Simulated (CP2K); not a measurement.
# C3H5NO (SMILES COCC#N) at PM6

What is the vertical ionisation energy of C3H5NO at PM6? 

The calculation is run with CP2K 2026.2.

7 further runs of the same task are left out: 4 that didn't finish, 3 set aside as unsound or not needed.

## 1. The molecule

The species is C3H5NO (10 atoms), meant as a singlet with charge 0. SMILES: `COCC#N`. The shape is that of a PBE0-D4/def2-TZVP optimisation. This is one conformer, not always the lowest.

Bond lengths: C1–O2 1.406 Å, O2–C3 1.395 Å, C3–C4 1.459 Å, C4–N5 1.148 Å, C1–H6 1.098 Å, C1–H7 1.089 Å, C1–H8 1.098 Å, C3–H9 1.101 Å, C3–H10 1.101 Å. Some angles: C1–O2–C3 111.6°, O2–C3–C4 109.6°, C3–C4–N5 178.2°, O2–C1–H6 111.4°, O2–C1–H7 107.0°, O2–C1–H8 111.4°, O2–C3–H9 111.7°, O2–C3–H10 111.7°, C4–C3–H9 108.2°, C4–C3–H10 108.2°.

## 2. The energy at PM6

File gas.inp:

```
&GLOBAL
  PROJECT_NAME gas
  RUN_TYPE ENERGY
  PRINT_LEVEL MEDIUM
&END

&FORCE_EVAL
  METHOD Quickstep
  &DFT
    ! Quickstep
    &QS
      METHOD PM6
      EPS_DEFAULT 1.0E-10
      &SE
        &COULOMB
          CUTOFF [angstrom] 50
          RC_RANGE [angstrom] 0
        &END
        &EXCHANGE
          CUTOFF [angstrom] 50
          RC_RANGE [angstrom] 0
        &END
      &END
    &END
    ! isolated system
    &POISSON
      PERIODIC NONE
      POISSON_SOLVER ANALYTIC
    &END
    &SCF
      SCF_GUESS ATOMIC
      EPS_SCF 1.0E-07
      MAX_SCF 100
      ADDED_MOS 8
      &DIAGONALIZATION
        ALGORITHM STANDARD
      &END
      &MIXING
        METHOD DIRECT_P_MIXING
        ALPHA 0.4
      &END
    &END
    &PRINT
      &MOMENTS
        PERIODIC F
        REFERENCE COM
        MAX_MOMENT 1
      &END
      &MO ON
        ENERGIES T
        OCCUPATION_NUMBERS T
        NDIGITS 6
        &EACH
          QS_SCF 0
        &END
        ADD_LAST NUMERIC
      &END
      &HIRSHFELD OFF
      &END
    &END
  &END
  &SUBSYS
    ! vacuum box
    &CELL
      ABC 10 10 13.3
      PERIODIC NONE
    &END
    &COORD
      C      0.002500    -0.162100    -1.509400
      O      0.669600    -0.111300    -0.272700
      C     -0.217300     0.116000     0.780100
      C      0.518300     0.160200     2.039200
      N      1.066300     0.200800     3.047400
      H     -0.510800     0.783800    -1.727000
      H      0.758500    -0.341100    -2.272200
      H     -0.733400    -0.976600    -1.534700
      H     -0.975100    -0.679200     0.851800
      H     -0.753400     1.070000     0.660800
    &END
    &TOPOLOGY
      &CENTER_COORDINATES
      &END
    &END
  &END
&END
```

Launch:

```console
$ OMP_NUM_THREADS=1 cp2k.psmp gas.inp > gas.out
```

What it wrote:

```text
CP2K| version string:                                       CP2K version 2026.2
[...]
 GLOBAL| Method name                                                        CP2K
[...]
 GLOBAL| Run type                                                         ENERGY
[...]
                             - Atoms:                                         10
[...]
                             - Spherical basis functions:                     25
[...]
 Number of electrons:                                                         28
[...]
     1 P_Mix/Diag. 0.40E+00    0.0     0.91950286       -25.7580468917 -2.58E+01
[...]
    19 DIIS/Diag.  0.32E-07    0.0     0.00000006       -33.2644696267 -1.99E-13
  *** SCF run converged in    19 steps ***
  Core-core repulsion energy [eV]:                           2015.73612941437386
  Core Hamiltonian energy [eV]:                             -1462.49280227363806
  Two-electron integral energy [eV]:                        -2916.83115787366251
  Electronic energy [eV]:                                   -2920.90838121046954
  Total energy [eV]:                                         -905.17225179609557
  Atomic reference energy [eV]:                               904.92931382995641
  Heat of formation [kcal/mol]:                                -5.60228303220288
[...]
 SE_DIPOLE| Moment [Debye]          3.43558878      -0.06776370       3.36289076
 SE_DIPOLE| Derivative [a.u.]       0.00000000       0.00000000       0.00000000
 ENERGY| Total FORCE_EVAL ( QS ) energy [hartree]            -33.264469626670746
[...]
```

Wall time 0.28 s (1 thread of Arm Neoverse V1, shared host).

## 3. The doublet cation at the same level

File molecule.inp:

```
&FORCE_EVAL
  METHOD QUICKSTEP
  &DFT
    CHARGE 1
    MULTIPLICITY 2
    LSD T
    ! Quickstep
    &QS
      METHOD PM6
      EPS_DEFAULT 1.0E-10
      &SE
        &COULOMB
          CUTOFF [angstrom] 50
          RC_RANGE [angstrom] 0
        &END COULOMB
        &EXCHANGE
          CUTOFF [angstrom] 50
          RC_RANGE [angstrom] 0
        &END EXCHANGE
      &END SE
    &END QS
    ! cluster boundary conditions
    &POISSON
      PERIODIC NONE
      POISSON_SOLVER ANALYTIC
    &END POISSON
    ! self-consistent field
    &SCF
      SCF_GUESS ATOMIC
      EPS_SCF 1.0E-07
      MAX_SCF 100
      ADDED_MOS 8
      &DIAGONALIZATION
        ALGORITHM STANDARD
      &END DIAGONALIZATION
      &MIXING
        METHOD DIRECT_P_MIXING
        ALPHA 0.4
      &END MIXING
    &END SCF
    &PRINT
      &MOMENTS
        PERIODIC F
        REFERENCE COM
        MAX_MOMENT 1
      &END MOMENTS
      &MO ON
        ENERGIES T
        OCCUPATION_NUMBERS T
        NDIGITS 6
        &EACH
          QS_SCF 0
        &END EACH
        ADD_LAST NUMERIC
      &END MO
      &HIRSHFELD OFF
      &END HIRSHFELD
    &END PRINT
  &END DFT
  &SUBSYS
    ! vacuum box
    &CELL
      ABC [angstrom] 10 10 13.3
      PERIODIC NONE
    &END CELL
    &COORD
      C      0.002500    -0.162100    -1.509400
      O      0.669600    -0.111300    -0.272700
      C     -0.217300     0.116000     0.780100
      C      0.518300     0.160200     2.039200
      N      1.066300     0.200800     3.047400
      H     -0.510800     0.783800    -1.727000
      H      0.758500    -0.341100    -2.272200
      H     -0.733400    -0.976600    -1.534700
      H     -0.975100    -0.679200     0.851800
      H     -0.753400     1.070000     0.660800
    &END COORD
    &TOPOLOGY
      &CENTER_COORDINATES
      &END CENTER_COORDINATES
    &END TOPOLOGY
  &END SUBSYS
&END FORCE_EVAL

&GLOBAL
  PROJECT_NAME molecule
  RUN_TYPE ENERGY
  PRINT_LEVEL MEDIUM
&END GLOBAL
```

Launch:

```console
$ OMP_NUM_THREADS=1 cp2k.psmp -i molecule.inp -o molecule.out
```

What it wrote:

```text
CP2K| version string:                                       CP2K version 2026.2
[...]
 GLOBAL| Method name                                                        CP2K
[...]
 GLOBAL| Run type                                                         ENERGY
[...]
                             - Atoms:                                         10
[...]
                             - Spherical basis functions:                     25
[...]
 Number of electrons:                                                         14
[...]
     1 P_Mix/Diag. 0.40E+00    0.0     0.48031836       -25.3211986225 -2.53E+01
[...]
    31 DIIS/Diag.  0.24E-06    0.0     0.00000010       -32.9009519221 -5.33E-13
  *** SCF run converged in    31 steps ***
  Core-core repulsion energy [eV]:                           2015.73612941437386
  Core Hamiltonian energy [eV]:                             -1416.06181170950777
  Two-electron integral energy [eV]:                        -2989.90949940562632
  Electronic energy [eV]:                                   -2911.01656141232070
  Total energy [eV]:                                         -895.28043199794718
  Atomic reference energy [eV]:                               904.92931382995641
  Heat of formation [kcal/mol]:                               222.50851864069963
[...]
 SE_DIPOLE| Moment [Debye]          3.43582552       0.30862393       6.81193082
 SE_DIPOLE| Derivative [a.u.]       0.00000000       0.00000000       0.00000000
 ENERGY| Total FORCE_EVAL ( QS ) energy [hartree]            -32.900951922084580
[...]
```

Run time: 0.34 s. Hardware: 1 thread of Arm Neoverse V1, shared host.

## 4. What came out

Level: PM6.

```
                                          quantity           value
                      singlet C3H5NO: total energy    -33.26447 Eh
                     singlet C3H5NO: dipole moment          4.81 D
                       singlet C3H5NO: HOMO energy       -10.50 eV
                       singlet C3H5NO: LUMO energy         0.67 eV
                     singlet C3H5NO: HOMO–LUMO gap        11.17 eV
                 singlet C3H5NO: heat of formation   -5.6 kcal/mol
                      doublet cation: total energy    -32.90095 Eh
doublet cation: HOMO energy (highest over α and β)       -17.37 eV
 doublet cation: LUMO energy (lowest over α and β)        -9.29 eV
                 doublet cation: heat of formation  222.5 kcal/mol
vertical ionisation energy (to the doublet cation)        9.892 eV
```

What this shows: The vertical ionisation energy comes to 9.89 eV (954 kJ/mol).
